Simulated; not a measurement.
Nudged elastic band run: C₂H₄FNO

input.yaml

```yaml
crystal:
  periodic: [false, false, false]
  atoms:
    - { symbol: O, position_ang: [-0.177622, 0.35801, 1.927446] }
    - { symbol: C, position_ang: [-0.523974, 0.069094, 0.613323] }
    - { symbol: "N", position_ang: [0.594713, 0.322105, -0.266654] }
    - { symbol: C, position_ang: [0.723705, -0.306876, -1.322641] }
    - { symbol: F, position_ang: [-0.125207, -1.2504, -1.747345] }
    - { symbol: H, position_ang: [0.261223, 1.210254, 1.930686] }
    - { symbol: H, position_ang: [-1.3569, 0.686803, 0.270751] }
    - { symbol: H, position_ang: [-0.840089, -0.968957, 0.597802] }
    - { symbol: H, position_ang: [1.532751, -0.166433, -2.020669] }
basis:
  gaussian: { orbitals: "6-31G*" }
hamiltonian:
  xc: { name: BHLYP }
  dispersion: d4
neb:
  order_check: false
  images: 5
  f_tol: 0.05
  max_iterations: 60
  final_atoms:
    - { symbol: O, position_ang: [-0.68566855, 0.80527722, 1.69749999] }
    - { symbol: C, position_ang: [-0.36982651, -0.09807167, 0.73492305] }
    - { symbol: "N", position_ang: [0.19927159, 0.3438726, -0.34484865] }
    - { symbol: C, position_ang: [0.72443528, -0.33107655, -1.41238897] }
    - { symbol: F, position_ang: [0.28425538, -1.6281538, -1.36906563] }
    - { symbol: H, position_ang: [-0.32559325, 0.5251856, 2.54151119] }
    - { symbol: H, position_ang: [0.36744633, 1.33828883, -0.35264019] }
    - { symbol: H, position_ang: [-0.59400663, -1.13999997, 0.84679952] }
    - { symbol: H, position_ang: [0.48828637, 0.13827775, -2.35909131] }
  initial_path:
    images:
      - { positions_ang: [[-0.177622, 0.35801, 1.927446], [-0.523974, 0.069094, 0.613323], [0.594713, 0.322105, -0.266654], [0.723705, -0.306876, -1.322641], [-0.125207, -1.2504, -1.747345], [0.261223, 1.210254, 1.930686], [-1.3569, 0.686803, 0.270751], [-0.840089, -0.968957, 0.597802], [1.532751, -0.166433, -2.020669]] }
      - { positions_ang: [[-0.31536194, 0.39102814, 1.91072415], [-0.54835656, -0.01420924, 0.61535625], [0.5564947, 0.31097013, -0.24667384], [0.70019148, -0.2940714, -1.3290362], [-0.18405534, -1.24940324, -1.72672676], [0.20800448, 1.17890047, 1.89252717], [-1.09357771, 0.80187912, 0.21361135], [-0.71482208, -1.05353669, 0.67229729], [1.48008295, -0.11795729, -2.0193804]] }
      - { positions_ang: [[-0.45310187, 0.42404628, 1.8940023], [-0.57273911, -0.09751248, 0.6173895], [0.5182764, 0.29983525, -0.22669368], [0.67667797, -0.28126679, -1.3354314], [-0.24290368, -1.24840647, -1.70610853], [0.15478596, 1.14754693, 1.85436834], [-0.83025541, 0.91695525, 0.15647169], [-0.58955516, -1.13811639, 0.74679258], [1.4274149, -0.06948158, -2.01809181]] }
      - { positions_ang: [[-0.59084181, 0.45706442, 1.87728044], [-0.59712167, -0.18081572, 0.61942275], [0.4800581, 0.28870038, -0.20671352], [0.65316445, -0.26846219, -1.3418266], [-0.30175202, -1.24740971, -1.68549029], [0.10156745, 1.1161934, 1.81620951], [-0.56693312, 1.03203137, 0.09933204], [-0.46428823, -1.22269608, 0.82128788], [1.37474685, -0.02100587, -2.01680321]] }
      - { positions_ang: [[-0.62245072, 0.57313536, 1.81735363], [-0.52135662, -0.15323437, 0.65792285], [0.3864626, 0.30709112, -0.25275856], [0.6769214, -0.28933364, -1.36534739], [-0.10641622, -1.37432441, -1.58001541], [-0.04081945, 0.9191908, 2.05797674], [-0.2554733, 1.13411719, -0.05132537], [-0.5075277, -1.19513071, 0.82979176], [1.07926002, 0.03208867, -2.13089925]] }
      - { positions_ang: [[-0.65405963, 0.68920629, 1.75742681], [-0.44559156, -0.12565302, 0.69642295], [0.29286709, 0.32548186, -0.29880361], [0.70067834, -0.3102051, -1.38886818], [0.08891958, -1.5012391, -1.47454052], [-0.18320635, 0.7221882, 2.29974396], [0.05598651, 1.23620301, -0.20198278], [-0.55076717, -1.16756534, 0.83829564], [0.7837732, 0.08518321, -2.24499528]] }
      - { positions_ang: [[-0.68566855, 0.80527722, 1.69749999], [-0.36982651, -0.09807167, 0.73492305], [0.19927159, 0.3438726, -0.34484865], [0.72443528, -0.33107655, -1.41238897], [0.28425538, -1.6281538, -1.36906563], [-0.32559325, 0.5251856, 2.54151119], [0.36744633, 1.33828883, -0.35264019], [-0.59400663, -1.13999997, 0.84679952], [0.48828637, 0.13827775, -2.35909131]] }
```

Run as:

```bash
$ dft run input.yaml --threads 2 --pin off --max-ram 3072MiB --backend cpu --events-out ev --progress --plain --runs-dir out
```

Output, in part (warnings, iteration lines, the closing report on the highest movable image, with atoms numbered from 0):

```
NEB end point (image 0): max|allowed force component| = 3.616e-3 eV/Å (the criterion of neb.relax_end_points is 1.000e-2)
NEB end point (image 6): max|allowed force component| = 1.096e-2 eV/Å (the criterion of neb.relax_end_points is 1.000e-2)
NEB iter   1: max|band force component| = 2.723e1 eV/Å  barrier→ = 8.1550 eV  barrier← = 5.6455 eV  Δτ_max = 0.1983 Å  (192 SCF iters)
NEB iter   2: max|band force component| = 2.276e0 eV/Å  barrier→ = 4.1782 eV  barrier← = 1.6687 eV  Δτ_max = 0.1995 Å  (170 SCF iters)
NEB iter   3: max|band force component| = 1.618e0 eV/Å  barrier→ = 4.0241 eV  barrier← = 1.5147 eV  Δτ_max = 0.1977 Å  (160 SCF iters)
NEB iter   4: max|band force component| = 9.550e-1 eV/Å  barrier→ = 4.4351 eV  barrier← = 1.9257 eV  Δτ_max = 0.1960 Å  (160 SCF iters)
NEB iter   5: max|band force component| = 1.128e0 eV/Å  barrier→ = 4.0379 eV  barrier← = 1.5285 eV  Δτ_max = 0.0972 Å  (168 SCF iters)
NEB iter   6: max|band force component| = 6.683e-1 eV/Å  barrier→ = 3.8502 eV  barrier← = 1.3407 eV  Δτ_max = 0.0960 Å  (161 SCF iters)
NEB iter   7: max|band force component| = 6.902e-1 eV/Å  barrier→ = 3.4462 eV  barrier← = 0.9367 eV  Δτ_max = 0.0481 Å  (159 SCF iters)
NEB iter   8: max|band force component| = 5.546e-1 eV/Å  barrier→ = 3.4493 eV  barrier← = 0.9398 eV  Δτ_max = 0.0479 Å  (153 SCF iters)
NEB iter   9: max|band force component| = 5.304e-1 eV/Å  barrier→ = 3.4327 eV  barrier← = 0.9232 eV  Δτ_max = 0.0949 Å  (160 SCF iters)
NEB iter  10: max|band force component| = 1.766e0 eV/Å  barrier→ = 3.4016 eV  barrier← = 0.8921 eV  CI = image 4  Δτ_max = 0.1937 Å  (157 SCF iters)
NEB iter  11: max|band force component| = 2.574e0 eV/Å  barrier→ = 3.7754 eV  barrier← = 1.2659 eV  CI = image 4  Δτ_max = 0.0966 Å  (162 SCF iters)
NEB iter  12: max|band force component| = 2.792e0 eV/Å  barrier→ = 4.1427 eV  barrier← = 1.6333 eV  CI = image 4  Δτ_max = 0.1792 Å  (160 SCF iters)
NEB iter  13: max|band force component| = 1.473e0 eV/Å  barrier→ = 4.2835 eV  barrier← = 1.7740 eV  CI = image 4  Δτ_max = 0.1925 Å  (160 SCF iters)
NEB iter  14: max|band force component| = 1.158e0 eV/Å  barrier→ = 4.2286 eV  barrier← = 1.7191 eV  CI = image 4  Δτ_max = 0.0852 Å  (165 SCF iters)
NEB iter  15: max|band force component| = 4.284e-1 eV/Å  barrier→ = 4.2166 eV  barrier← = 1.7071 eV  CI = image 4  Δτ_max = 0.1914 Å  (156 SCF iters)
NEB iter  16: max|band force component| = 3.473e-1 eV/Å  barrier→ = 4.2109 eV  barrier← = 1.7014 eV  CI = image 4  Δτ_max = 0.1908 Å  (154 SCF iters)
NEB iter  17: max|band force component| = 4.402e-1 eV/Å  barrier→ = 4.2103 eV  barrier← = 1.7008 eV  CI = image 4  Δτ_max = 0.0959 Å  (158 SCF iters)
NEB iter  18: max|band force component| = 3.179e-1 eV/Å  barrier→ = 4.2101 eV  barrier← = 1.7007 eV  CI = image 4  Δτ_max = 0.0570 Å  (150 SCF iters)
NEB iter  19: max|band force component| = 1.446e-1 eV/Å  barrier→ = 4.2100 eV  barrier← = 1.7006 eV  CI = image 4  Δτ_max = 0.0221 Å  (146 SCF iters)
NEB iter  20: max|band force component| = 1.080e-1 eV/Å  barrier→ = 4.2100 eV  barrier← = 1.7005 eV  CI = image 4  Δτ_max = 0.0171 Å  (141 SCF iters)
NEB iter  21: max|band force component| = 1.266e-1 eV/Å  barrier→ = 4.2100 eV  barrier← = 1.7005 eV  CI = image 4  Δτ_max = 0.0085 Å  (126 SCF iters)
NEB iter  22: max|band force component| = 8.143e-2 eV/Å  barrier→ = 4.2100 eV  barrier← = 1.7005 eV  CI = image 4  Δτ_max = 0.0073 Å  (115 SCF iters)
NEB iter  23: max|band force component| = 3.013e-2 eV/Å  barrier→ = 4.2100 eV  barrier← = 1.7005 eV  CI = image 4  Δτ_max = 0.0000 Å  (256 SCF iters)
Total energy: -8383.60230114 eV, -308.0917019573 hartree
Atom 0 at    -0.531128     0.776209     1.813989 Å, force    -0.000105    -0.000057     0.000213 eV/Å
Atom 1 at    -0.564050    -0.015577     0.692202 Å, force     0.000302     0.000094    -0.000443 eV/Å
Atom 2 at     0.293739     0.358908    -0.324509 Å, force    -0.000144    -0.000027    -0.000375 eV/Å
Atom 3 at     0.651671    -0.299107    -1.363936 Å, force     0.000239     0.000078     0.000303 eV/Å
Atom 4 at     0.289577    -1.585970    -1.489491 Å, force    -0.000100    -0.000063    -0.000003 eV/Å
Atom 5 at     0.233189     0.544236     2.351020 Å, force     0.000063     0.000052    -0.000025 eV/Å
Atom 6 at    -0.561408     1.091837    -0.291834 Å, force    -0.000080    -0.000172     0.000282 eV/Å
Atom 7 at    -0.828858    -1.054795     0.823824 Å, force    -0.000163     0.000079     0.000080 eV/Å
Atom 8 at     1.105868     0.137859    -2.228565 Å, force    -0.000012     0.000018    -0.000033 eV/Å
Dipole moment:     0.232068     0.070091    -0.077396 e Å
```

The forces met the threshold. Beside the main top the profile has a ripple of under 15 meV (maxima at images 1, 4), which may be a very shallow well or noise. Neighbouring images differ by up to 3.6 eV, so the band resolves the path poorly. A vibrational analysis at the climbing image gives one clearly imaginary mode, 1728i cm⁻¹: a first-order saddle point. The orbitals stay closed-shell, which can raise the energy where a bond breaks towards radicals; this wasn't checked here.

Final band (atoms are numbered from 1 in the order of the input):

| image | path coordinate (Å) | energy (eV) | C2–H7 (Å) | N3–H7 (Å) |
| --- | --- | --- | --- | --- |
| 0 | 0.00 | 0.00 | 1.09 | 2.06 |
| 1 | 0.84 | 0.04 | 1.09 | 2.09 |
| 2 | 1.69 | 0.03 | 1.09 | 2.08 |
| 3 | 2.53 | 0.63 | 1.09 | 1.80 |
| 4 | 3.38 | 4.21 | 1.48 | 1.13 |
| 5 | 4.16 | 2.69 | 1.91 | 1.00 |
| 6 | 4.95 | 2.51 | 1.95 | 1.01 |

The run took 3.3 min on 2 threads of Intel(R) Xeon(R) Platinum 8488C (Sapphire Rapids) (shared host), peak memory 0.18 GiB.
